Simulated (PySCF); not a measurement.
Gas-phase reaction: CH₂CHF + C₂HF₃ + 2 F₂ = 4 CHF₂

Method: PySCF energies (xtb for GFN2) plus ideal-gas RRHO corrections (1 bar). † marks an energy on the PBE0/def2-TZVP geometry and frequencies; other levels use their own. MP2 and CCSD(T) freeze the core. 6-31G* has spherical d functions here. Open shells (unrestricted): CHF₂ (multiplicity 2); the rest are closed-shell singlets. GFN2 has no spin-polarisation term. B3LYP is the form with VWN-RPA correlation. CHF₂: computed as isolated molecules; such fragments, hydroxides, amides, oligomers or adducts are transient or little studied in the gas. MP2 isn't extrapolated to the basis-set limit; its ΔH°(298 K) is -397.7 kJ in def2-SVP and -378.4 kJ in def2-TZVPP. CCSD(T) isn't extrapolated to the basis-set limit; its ΔH°(298 K) is -360.8 kJ in def2-SVP and -347.8 kJ in def2-TZVPP. The harmonic model lacks anharmonicity and excited electronic states, which grow with temperature; levels with a mode under 35 cm⁻¹ are left out.

| level | ΔE electronic, kJ | ΔH°(298 K), kJ | ΔS°(298 K), J/K | ΔG°(2500 K), kJ |
|---|---|---|---|---|
| B3LYP/6-31G* | -350 | -355 | 75 | -514 |
| B3LYP/def2-TZVP† | -373 | -378 | 76 | -539 |
| CCSD(T)/def2-TZVPP† | -343 | -348 | 76 | -509 |
| GFN2-xTB | -18 | -25 | 75 | -189 |
| M06-2X/def2-TZVP† | -394 | -399 | 76 | -561 |
| MP2/def2-SVP† | -393 | -398 | 76 | -559 |
| MP2/def2-TZVPP† | -373 | -378 | 76 | -540 |
| PBE0/def2-TZVP | -398 | -403 | 76 | -564 |
| LDA/def2-TZVP† | -321 | -327 | 76 | -488 |
ΔH° is lowest at PBE0/def2-TZVP and highest at GFN2-xTB. No reference value is set beside these.
